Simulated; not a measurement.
# SiNHO (singlet): wave-function methods side by side, cc-pVDZ

The task here is to estimate one member of a computed series from the others.

Program: an electronic-structure code, Gaussian basis. Level of theory: cc-pVDZ, core rule «outside noble gas», up to 7 orbitals frozen. These are calculated values, not measurements.

The runs, in order: UHF; CCSD(T) on RHF; CCSD(T) on UHF; BCCD(T) on RHF; CISD; CCSDT(Q) on RHF; CCSDT(Q) on UHF.

31 further runs of the same task are left out: 4 for a known fault of the program, 8 that didn't finish, 19 set aside as unsound or not needed. Runs told in other sessions of the task aren't counted.

### What is computed

The geometry is a PBE0/def2-TZVP stationary point (not a proven minimum) of the parent state, kept for this charge and spin.

4 atoms, charge 0, spin multiplicity 1.

Atoms are counted from 1 here; the program's logs count them from 0.

Bond lengths: O1–N2 1.191 Å, N2–Si3 1.782 Å, Si3–H4 1.519 Å. Angles: O1–N2–Si3 136.4°, N2–Si3–H4 90.8°.

Set-up of the first run:

Input file in.yaml:

```yaml
crystal:
  periodic: [false, false, false]
  atoms:
    - {symbol: O, position_ang: [0.000000, -0.144299, 1.624079]}
    - {symbol: N, position_ang: [0.000000, 0.380867, 0.555568]}
    - {symbol: Si, position_ang: [0.000000, -0.153981, -1.144069]}
    - {symbol: H, position_ang: [0.000000, 1.288393, -1.621334]}
basis:
  gaussian: {orbitals: cc-pVDZ}
magnetization: {spin_polarized: true, initial_magnetization: 0}
hamiltonian: {xc: hf}
output: {orbitals: {seedname: orbitals}}
```

Launch:

```bash
$ dft run in.yaml --threads 1 --pin off --events-out ev --progress --plain --max-ram 2393MiB
```

Among the steps run: UHF; CCSD(T) on RHF; CCSD(T) on UHF; BCCD(T) on RHF; CISD; CCSDT(Q) on RHF; CCSDT(Q) on UHF.

One table of the session follows, with a row left open; its other results are not shown here.

```
   method  from RCCSDT(Q) (meV)
      RHF              +13814.8
      UHF              +12677.9
     RMP2               +1678.7
     UMP2                     ?
     CISD               +2676.1
    RCCSD                +934.1
    UCCSD                +875.0
 RCCSD(T)                +214.9
 UCCSD(T)                +300.2
  BCCD(T)                +216.3
   RCCSDT                +165.1
   UCCSDT                +168.5
RCCSDT(Q)                     0
UCCSDT(Q)                 -67.6
```

**Question.** Estimate the row for UMP2.

As computed: from RCCSDT(Q) (meV): +1842.9. In the column «from RCCSDT(Q) (meV)» it lies between RMP2 (+1678.7) and CISD (+2676.1).

The program flags UCCSD(T) as in doubt (see the logs), so read those rows with care; the flags are large difference, large orbital response.

Caveats from the session: The determinant of HF (⟨S²⟩ 1.28) is far from a pure spin state, so its energy mixes those of several spin states; that is harmless only where they are near-degenerate. The determinant of CCSD(T) (⟨S²⟩ 1.28) is far from a pure spin state, so its energy mixes those of several spin states; high orders of coupled cluster remove much of that, low ones don't. The determinant of CCSDT(Q) (⟨S²⟩ 1.28) is far from a pure spin state, so its energy mixes those of several spin states; high orders of coupled cluster remove much of that, low ones don't. The program flags UCCSD(T) as in doubt, so read those rows with care; the flags are large difference, large orbital response. Warnings: restricted reference is unstable; spin contamination; large T1 diagnostic. Restricted and unrestricted rows rest on different reference determinants; a gap between their highest levels can come from leftover correlation error, from unlike frozen cores or from another state. Warnings in the runs' records: large orbital response.

Cost: 7 timed runs behind this (inputs of 4 atoms) needed 2.4 s to 7.6 min of wall time each (median 7 s), on one thread of Arm Neoverse V2. For example: BCCD(T)/cc-pVDZ, 5.5 s; CCSD(T)/cc-pVDZ (2 runs), 7 to 79 s each; CCSDT(Q)/cc-pVDZ (2 runs), 34 s to 7.6 min each. This isn't a like-for-like benchmark. The hosts were shared, so the times are rough. The program was a development build.
